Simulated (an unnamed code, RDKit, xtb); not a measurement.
Molecule: sulfur dioxide, SO2, net charge 0, singlet state. SMILES: O=[S+][O-]

Atoms: S1, O2, O3. Bonds: S1-O2, S1-O3. The two bonds are equal at every level below except UFF, which takes its bond orders from the SMILES and so breaks the symmetry: its S1-O2 (listed) is a double bond, and its S1-O3 (not listed) is a longer single bond.

Optimised bond lengths (Å) and angles (degrees) at several levels: GFN-FF with xtb; UFF with RDKit; GFN1-xTB with xtb; HF/def2-TZVP with the unnamed code; SVWN5/def2-TZVP with the unnamed code; PBE/def2-TZVP with the unnamed code; B3LYP-D3(BJ)/def2-TZVP with the unnamed code.

```
coordinate  GFN-FF    UFF  GFN1-xTB  HF/def2-TZVP  SVWN5/def2-TZVP  PBE/def2-TZVP  B3LYP-D3(BJ)/def2-TZVP
----------  ------  -----  --------  ------------  ---------------  -------------  ----------------------
S1-O2        1.457  1.346     1.438         1.395            1.442          1.457                   1.439
O2-S1-O3     104.7  120.0     119.0         118.8            118.9          119.0                   118.9
```
